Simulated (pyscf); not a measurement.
# Four-centre exchange: H₂N–B(NH₂)–NH₂ + H₂O → H₂N–B(NH₂)–OH + NH₃

Gas phase, singlet surface, charge 0. Bonds broken: B1–N2, O11–H12. Bonds formed: B1–O11, N2–H12. Structures and frequencies: ωB97X-D3(BJ)/def2-SVP in PySCF.

Transition state (Å):

```xyz
13

B     -0.7162     0.3699     0.2037
N      0.2526     1.6323     0.3285
N     -0.0919    -0.8434    -0.3691
N     -2.0650     0.7511    -0.2293
H      1.1541     1.4577    -0.1105
H     -0.1128     2.5291     0.0170
H      0.1079    -1.5760     0.3034
H     -0.5781    -1.2356    -1.1685
H     -2.4574     1.6498     0.0272
H     -2.7803     0.0331    -0.2430
O     -0.5319     0.2096     1.9140
H      0.0575     1.1839     1.5391
H     -1.3670     0.4344     2.3416
```

One imaginary mode, 1244i cm⁻¹; descent along it reached the two sides named, in the forms told below.

```tsv
bond	change	reactant side (Å)	saddle	product side
B1–N2	breaks	1.443	1.596	1.720
O11–H12	breaks	0.968	1.199	2.6
B1–O11	forms	3.0	1.728	1.456
N2–H12	forms	2.263	1.306	1.020
```

Electronic energies relative to the separated reactants (kcal/mol):

| level | barrier | reaction energy | reverse barrier |
|---|---|---|---|
| ωB97X-D3(BJ)/def2-TZVP | 25.5 | -8.7 | 34.2 |
| PBE/def2-TZVP | 21.3 | -9.0 | 30.3 |
| r²SCAN/def2-TZVP | 22.7 | -9.5 | 32.2 |
| B3LYP-D3(BJ)/def2-TZVP | 26.6 | -9.0 | 35.6 |
| PBE0-D3(BJ)/def2-TZVP | 22.8 | -8.5 | 31.4 |
| M06-2X/def2-TZVP | 24.3 | -9.1 | 33.5 |
| ωB97M-D3(BJ)/def2-TZVP | 25.0 | -8.8 | 33.8 |
| HF/def2-TZVP | 44.1 | -10.4 | 54.5 |

With ωB97M-D3(BJ)/def2-TZVP energies and thermal terms (ideal gas, 1 atm, RRHO with modes under 100 cm⁻¹ raised to 100, one conformer, R ln 2 for chiral ones without a mode under 150 cm⁻¹), in kcal/mol:

```tsv
T (K)	ΔH‡	ΔG‡	ΔH	ΔG
298	24.0	36.8	-8.3	-7.7
600	23.7	50.0	-8.7	-7.0
900	24.2	63.0	-8.9	-6.2
1200	24.9	75.9	-9.0	-5.2
```

On the reactant side the descent ends in a complex, 6.9 kcal/mol under the separated species and 32.4 kcal/mol under the saddle at ωB97X-D3(BJ)/def2-TZVP. On the product side the descent ends in an adduct with a B–N contact, 6.7 kcal/mol over the separated species and 27.5 kcal/mol under the saddle at ωB97X-D3(BJ)/def2-TZVP. What is counted as broken (B–N) persists as a longer contact in the product adduct; parting that adduct is a step of its own. The reactants may also form a dative adduct at H₂N–B(NH₂)–NH₂; it and routes through it were not searched. This is the saddle that the search found; another between the same sides may lie lower.
